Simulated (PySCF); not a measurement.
# Ways to converge the SCF of NH (triplet), part 2 of 3

PySCF 2.14.0; each run moves one setting of the base script, with the edits that it forces.

## 4. DIIS space off

Edit 2 changes DIIS space: default → off.

Contents of input.py:

```python
from pyscf import gto, scf, mcscf

mol = gto.M(
    atom='H 0 0 0; N 0 0 0.975',
    basis='6-31+g*',
    charge=0,
    spin=2,
    verbose=4,
)
mf = scf.ROHF(mol)
mf.diis = False
mf.kernel()
mc = mcscf.CASSCF(mf, 6, 6)
mc.kernel()
mc.analyze()
mf.dip_moment()
print('orbital energies (hartree):', mf.mo_energy[..., max(0, mol.nelec[1]-3):mol.nelec[0]+3].round(4))
```

Launch:

```
$ OMP_NUM_THREADS=1 python input.py
```

What it wrote:

```text
[... 24 set-up lines left out, the same as in an earlier log ...]
level_shift factor = 0
DIIS disabled
[... 7 set-up lines left out, the same as in an earlier log ...]
init E= -54.5325306481175
  HOMO = -0.20544536259634  LUMO = 0.128270450980932  gap/eV = 9.08087
cycle= 1 E= -54.9186105111492  delta_E= -0.386  |g|= 0.26  |ddm|= 0.867
  HOMO = -0.278409709289335  LUMO = 0.113707560895398  gap/eV = 10.67005
cycle= 2 E= -54.9470947566549  delta_E= -0.0285  |g|= 0.128  |ddm|= 0.294
  HOMO = -0.142868393785444  LUMO = 0.130620051624627  gap/eV = 7.44200
cycle= 3 E= -54.9505318259008  delta_E= -0.00344  |g|= 0.0517  |ddm|= 0.153
  HOMO = -0.201202799808169  LUMO = 0.126268661097369  gap/eV = 8.91095
cycle= 4 E= -54.9516425360975  delta_E= -0.00111  |g|= 0.0306  |ddm|= 0.0879
  HOMO = -0.169142776405567  LUMO = 0.129099217430452  gap/eV = 8.11558
cycle= 5 E= -54.9519053504436  delta_E= -0.000263  |g|= 0.015  |ddm|= 0.0478
  HOMO = -0.185679671840401  LUMO = 0.127728185691458  gap/eV = 8.52826
cycle= 6 E= -54.9519901469864  delta_E= -8.48e-05  |g|= 0.0086  |ddm|= 0.0268
  HOMO = -0.176596332569066  LUMO = 0.128525851162598  gap/eV = 8.30280
cycle= 7 E= -54.9520138424285  delta_E= -2.37e-05  |g|= 0.0045  |ddm|= 0.0146
  HOMO = -0.181502029825213  LUMO = 0.128102490811576  gap/eV = 8.42477
cycle= 8 E= -54.9520211311638  delta_E= -7.29e-06  |g|= 0.00252  |ddm|= 0.00805
  HOMO = -0.178816375844018  LUMO = 0.128338150283799  gap/eV = 8.35810
cycle= 9 E= -54.9520232692428  delta_E= -2.14e-06  |g|= 0.00135  |ddm|= 0.0044
  HOMO = -0.180282434261396  LUMO = 0.12821036912284  gap/eV = 8.39452
cycle= 10 E= -54.9520239146271  delta_E= -6.45e-07  |g|= 0.000749  |ddm|= 0.00241
  HOMO = -0.179480772307026  LUMO = 0.128280646292163  gap/eV = 8.37461
cycle= 11 E= -54.9520241066094  delta_E= -1.92e-07  |g|= 0.000407  |ddm|= 0.00132
  HOMO = -0.179919308861203  LUMO = 0.128242328615089  gap/eV = 8.38551
cycle= 12 E= -54.9520241642054  delta_E= -5.76e-08  |g|= 0.000224  |ddm|= 0.000721
  HOMO = -0.17967954530537  LUMO = 0.128263334954475  gap/eV = 8.37955
cycle= 13 E= -54.9520241814081  delta_E= -1.72e-08  |g|= 0.000122  |ddm|= 0.000394
  HOMO = -0.179810735438073  LUMO = 0.128251863235446  gap/eV = 8.38281
cycle= 14 E= -54.9520241865593  delta_E= -5.15e-09  |g|= 6.68e-05  |ddm|= 0.000216
  HOMO = -0.179739000533284  LUMO = 0.128258145861743  gap/eV = 8.38103
cycle= 15 E= -54.9520241880997  delta_E= -1.54e-09  |g|= 3.65e-05  |ddm|= 0.000118
  HOMO = -0.179778247840936  LUMO = 0.12825471275342  gap/eV = 8.38200
cycle= 16 E= -54.9520241885606  delta_E= -4.61e-10  |g|= 2e-05  |ddm|= 6.45e-05
  HOMO = -0.179756784615342  LUMO = 0.128256592080734  gap/eV = 8.38147
Extra cycle  E= -54.9520241886985  delta_E= -1.38e-10  |g|= 1.09e-05  |ddm|= 3.53e-05
converged SCF energy = -54.9520241886985

******** <class 'pyscf.mcscf.mc1step.CASSCF'> ********
CAS (4e+2e, 6o), ncore = 1, nvir = 13
max_cycle_macro = 50
max_cycle_micro = 4
conv_tol = 1e-07
conv_tol_grad = None
orbital rotation max_stepsize = 0.02
orbital rotation threshold for CI restart = 0.01
augmented hessian ah_max_cycle = 30
augmented hessian ah_conv_tol = 1e-12
augmented hessian ah_linear dependence = 1e-14
augmented hessian ah_level shift = 1e-08
augmented hessian ah_start_tol = 2.5
augmented hessian ah_start_cycle = 3
augmented hessian ah_grad_trust_region = 3
kf_trust_region = 3
kf_interval = 4
ci_response_space = 4
ci_grad_trust_region = 3
with_dep4 0
natorb = False
canonicalization = True
sorting_mo_energy = False
ao2mo_level = 2
internal_rotation = False
******** <class 'pyscf.fci.direct_spin1.FCISolver'> ********
max. cycles = 50
conv_tol = 1e-08
davidson only = False
linear dependence = 1e-12
level shift = 0.001
max iter space = 12
nroots = 1
pspace_size = 400
spin = None
CASCI E = -54.9532188589685  S^2 = 2.0000000
Set conv_tol_grad to 0.000316228
macro iter   1 ( 21 JK    4 micro), CASSCF E = -54.9615811570826  dE = -8.36229811e-03  S^2 = 2.0000000
               |grad[o]|=0.00488  |grad[c]|=0.0236  |ddm|=0.0138  |maxRot[o]|=0.306
macro iter   2 ( 21 JK    4 micro), CASSCF E = -54.9754854247437  dE = -1.39042677e-02  S^2 = 2.0000000
               |grad[o]|=0.0186  |grad[c]|=0.0192  |ddm|=0.0149  |maxRot[o]|=0.309
macro iter   3 ( 21 JK    4 micro), CASSCF E = -54.9823332388477  dE = -6.84781410e-03  S^2 = 2.0000000
               |grad[o]|=0.0165  |grad[c]|= 0.01  |ddm|=0.00497  |maxRot[o]|=0.313
macro iter   4 ( 21 JK    4 micro), CASSCF E = -54.9848786236801  dE = -2.54538483e-03  S^2 = 2.0000000
               |grad[o]|=0.00785  |grad[c]|=0.0103  |ddm|=0.00453  |maxRot[o]|=0.312
macro iter   5 ( 20 JK    4 micro), CASSCF E = -54.9856077363569  dE = -7.29112677e-04  S^2 = 2.0000000
               |grad[o]|=0.00337  |grad[c]|=0.00989  |ddm|=0.00424  |maxRot[o]|=0.295
macro iter   6 ( 11 JK    4 micro), CASSCF E = -54.9856721514606  dE = -6.44151037e-05  S^2 = 2.0000000
               |grad[o]|=0.00139  |grad[c]|=0.00231  |ddm|=0.00185  |maxRot[o]|=0.111
macro iter   7 (  3 JK    1 micro), CASSCF E = -54.9856730767180  dE = -9.25257410e-07  S^2 = 2.0000000
               |grad[o]|=0.000199  |grad[c]|=0.000951  |ddm|=0.00015  |maxRot[o]|=0.00836
macro iter   8 (  3 JK    1 micro), CASSCF E = -54.9856733620887  dE = -2.85370703e-07  S^2 = 2.0000000
               |grad[o]|=9.61e-05  |grad[c]|=0.000532  |ddm|=7.6e-05  |maxRot[o]|=0.00466
macro iter   9 (  3 JK    1 micro), CASSCF E = -54.9856734484875  dE = -8.63987921e-08  S^2 = 2.0000000
               |grad[o]|=4.76e-05  |grad[c]|=0.000306  |ddm|=4.36e-05  |maxRot[o]|=0.00251
1-step CASSCF converged in   9 macro (124 JK  27 micro) steps
CASSCF canonicalization
Density matrix diagonal elements [1.98856308 1.98385101 1.00017525 1.00006315 0.02296956 0.00437794]
CASSCF energy = -54.9856734484875
CASCI E = -54.9856734484875  E(CI) = -12.9958578551216  S^2 = 2.0000000
Natural occ [1.9934513  1.97899609 1.00028983 1.         0.02293627 0.00432652]
Natural orbital (expansion on meta-Lowdin AOs) in CAS space
               #1        #2        #3        #4        #5
0 H 1s           0.19682  -0.58870   0.00000  -0.00000   0.73391
0 H 2s          -0.03469   0.09391  -0.00000  -0.00000  -0.13925
1 N 1s           0.04021   0.00169  -0.00000   0.00000   0.00074
1 N 2s           0.93025  -0.12889  -0.00000   0.00000  -0.33261
1 N 3s           0.02231   0.07929  -0.00000  -0.00000  -0.12098
1 N 4s          -0.00766   0.01931   0.00000  -0.00000  -0.05619
1 N 2px          0.00000   0.00000   0.41535  -0.90725  -0.00000
1 N 2py          0.00000   0.00000   0.90706   0.41543  -0.00000
1 N 2pz          0.30312   0.78559  -0.00000   0.00000   0.53628
1 N 3px          0.00000  -0.00000   0.02510  -0.05233   0.00000
1 N 3py          0.00000  -0.00000   0.05481   0.02396   0.00000
1 N 3pz          0.02326  -0.01359   0.00000  -0.00000  -0.06204
1 N 4px          0.00000   0.00000  -0.00048   0.00231  -0.00000
1 N 4py          0.00000   0.00000  -0.00105  -0.00106  -0.00000
1 N 4pz          0.00771  -0.01457   0.00000   0.00000   0.06217
1 N 3dxy         0.00066   0.00019  -0.00000   0.00000  -0.00686
1 N 3dyz        -0.00000  -0.00000  -0.03005  -0.01319   0.00000
1 N 3dz^2        0.00582  -0.06154   0.00000  -0.00000   0.13477
1 N 3dxz        -0.00000  -0.00000  -0.01376   0.02880   0.00000
1 N 3dx2-y2     -0.00057  -0.00017   0.00000   0.00000   0.00592
               #6
0 H 1s           0.00000
0 H 2s          -0.00000
1 N 1s           0.00000
1 N 2s          -0.00000
1 N 3s           0.00000
1 N 4s          -0.00000
1 N 2px         -0.02533
1 N 2py         -0.05530
1 N 2pz          0.00000
1 N 3px          0.22887
1 N 3py          0.49979
1 N 3pz          0.00000
1 N 4px         -0.00364
1 N 4py         -0.00795
1 N 4pz          0.00000
1 N 3dxy        -0.00000
1 N 3dyz        -0.75745
1 N 3dz^2        0.00000
1 N 3dxz        -0.34686
1 N 3dx2-y2      0.00000
<mo_coeff-mcscf|mo_coeff-hf>  1      1        0.99939221
<mo_coeff-mcscf|mo_coeff-hf>  2      2        0.99963315
<mo_coeff-mcscf|mo_coeff-hf>  3      3        0.99972819
<mo_coeff-mcscf|mo_coeff-hf>  4      4        0.99998792
<mo_coeff-mcscf|mo_coeff-hf>  5      5        0.99998971
<mo_coeff-mcscf|mo_coeff-hf>  6      10       0.71128969
<mo_coeff-mcscf|mo_coeff-hf>  6      14      -0.60278925
<mo_coeff-mcscf|mo_coeff-hf>  7      13       0.45556876
<mo_coeff-mcscf|mo_coeff-hf>  7      17      -0.82939194
<mo_coeff-mcscf|mo_coeff-hf>  8      6       -0.96260079
<mo_coeff-mcscf|mo_coeff-hf>  9      8        0.99999595
<mo_coeff-mcscf|mo_coeff-hf>  10     9        0.99682925
<mo_coeff-mcscf|mo_coeff-hf>  11     7       -0.94649496
<mo_coeff-mcscf|mo_coeff-hf>  12     10       0.64938884
<mo_coeff-mcscf|mo_coeff-hf>  12     14       0.68816796
<mo_coeff-mcscf|mo_coeff-hf>  13     11       0.99025275
<mo_coeff-mcscf|mo_coeff-hf>  14     12       0.99555865
<mo_coeff-mcscf|mo_coeff-hf>  15     13       0.85160310
<mo_coeff-mcscf|mo_coeff-hf>  15     17       0.50363273
<mo_coeff-mcscf|mo_coeff-hf>  16     15       0.92396466
<mo_coeff-mcscf|mo_coeff-hf>  17     16       0.99306554
<mo_coeff-mcscf|mo_coeff-hf>  18     18      -0.64215012
<mo_coeff-mcscf|mo_coeff-hf>  18     19       0.76651590
<mo_coeff-mcscf|mo_coeff-hf>  19     18       0.76655292
<mo_coeff-mcscf|mo_coeff-hf>  19     19       0.64218114
<mo_coeff-mcscf|mo_coeff-hf>  20     20       0.99998242
** Largest CI components **
  [alpha occ-orbitals] [beta occ-orbitals]            CI coefficient
  [0 1 2 3]            [0 1]                          -0.991511281266
 ** Mulliken pop on meta-lowdin orthogonal AOs  **
 ** Mulliken pop  **
pop of  0 H 1s            0.77556
pop of  0 H 2s            0.02030
pop of  1 N 1s            1.99998
pop of  1 N 2s            1.76321
pop of  1 N 3s            0.01379
pop of  1 N 4s            0.00093
pop of  1 N 2px           0.99566
pop of  1 N 2py           0.99559
pop of  1 N 2pz           1.41148
pop of  1 N 3px           0.00360
pop of  1 N 3py           0.00466
pop of  1 N 3pz           0.00153
pop of  1 N 4px           0.00001
pop of  1 N 4py           0.00000
pop of  1 N 4pz           0.00063
pop of  1 N 3dxy          0.00000
pop of  1 N 3dyz          0.00356
pop of  1 N 3dz^2         0.00798
pop of  1 N 3dxz          0.00154
pop of  1 N 3dx2-y2       0.00000
 ** Mulliken atomic charges  **
charge of    0H =      0.20414
charge of    1N =     -0.20414
Mulliken spin population analysis on meta-Lowdin AOs:
 ** Mulliken pop on meta-lowdin orthogonal AOs  **
 ** Mulliken pop  **
pop of  0 H 1s           -0.05637
pop of  0 H 2s           -0.00175
pop of  1 N 1s            0.00000
pop of  1 N 2s            0.03816
pop of  1 N 3s           -0.00067
pop of  1 N 4s           -0.00014
pop of  1 N 2px           0.99268
pop of  1 N 2py           0.99034
pop of  1 N 2pz           0.02679
pop of  1 N 3px           0.00351
pop of  1 N 3py           0.00426
pop of  1 N 3pz           0.00024
pop of  1 N 4px           0.00001
pop of  1 N 4py           0.00000
pop of  1 N 4pz          -0.00013
pop of  1 N 3dxy          0.00000
pop of  1 N 3dyz          0.00261
pop of  1 N 3dz^2        -0.00087
pop of  1 N 3dxz          0.00134
pop of  1 N 3dx2-y2       0.00000
 ** Mulliken atomic charges  **
charge of    0H =      1.05812
charge of    1N =      4.94188
spop of 0 H 1s         -0.05637
spop of 0 H 2s         -0.00175
spop of 1 N 1s          0.00000
spop of 1 N 2s          0.03816
spop of 1 N 3s         -0.00067
spop of 1 N 4s         -0.00014
spop of 1 N 2px         0.99268
spop of 1 N 2py         0.99034
spop of 1 N 2pz         0.02679
spop of 1 N 3px         0.00351
spop of 1 N 3py         0.00426
spop of 1 N 3pz         0.00024
spop of 1 N 4px         0.00001
spop of 1 N 4py         0.00000
spop of 1 N 4pz        -0.00013
spop of 1 N 3dxy        0.00000
spop of 1 N 3dyz        0.00261
spop of 1 N 3dz^2      -0.00087
spop of 1 N 3dxz        0.00134
spop of 1 N 3dx2-y2     0.00000
Mulliken atomic spins:
spin of  0H =     -0.05812
spin of  1N =      2.05812
Dipole moment(X, Y, Z, Debye): -0.00000,  0.00000, -1.84733
orbital energies (hartree): [-15.6128  -1.0669  -0.5606  -0.1798  -0.1798   0.1283   0.1902   0.1902]
```

Run time: 1.2 s. Hardware: 1 thread of Intel Xeon 6975P-C, shared host.

This run: E(SCF) = -54.952024 Eh (no change), 16 cycles, E(CAS) − E(SCF) = -0.03365 Eh, μ = 1.85 D (of the SCF density).

Natural occupations of the active orbitals: 1.99, 1.98, 1.00, 1.00, 0.02, 0.00. All lie within 0.1 of a whole number.

(Part 2 of 3 ends here.)
